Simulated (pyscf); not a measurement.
Elementary routes open to •H₂C–OH (SMILES [CH2]O) in the gas phase (doublet surface):
A. H₃C–O• (SMILES C[O]) (H–O broken; C–H formed)
B. H₂C=O (SMILES C=O) + H• (SMILES [H]) (H–O broken; none formed)

Optimised with ωB97X-D3(BJ)/def2-SVP in PySCF. MP2 and CC: frozen core, UHF for open shells. ΔMP2 is the change of the MP2 total energy from the triple- to the quadruple-zeta basis.

Question: Rank the routes by free-energy barrier at 900 K, lowest first, for CCSD(T)/def2-TZVPP + ΔMP2(QZVPP) energies (ideal gas, 1 atm, RRHO with modes under 100 cm⁻¹ raised to 100, one conformer, R ln 2 for rigid chiral ones).

Answer: B (1.63 eV), A (1.73 eV)

Route B is the fastest of these, ahead of the next by 0.10 eV. The most stable products are those of B (ΔG = +0.40 eV), so kinetics and thermodynamics agree. At 298 K A takes the lead. Only these routes are compared; each barrier is that of the saddle found, and lower ones may exist. The CCSD(T) − MP2 part came from the unnamed code, without density fitting, on the same reference. A UHF reference is spin-contaminated (<S²> up to 0.95), which harms MP2 most. The orbital near-degeneracy of the XH₃O or XH₃S radical is left out.
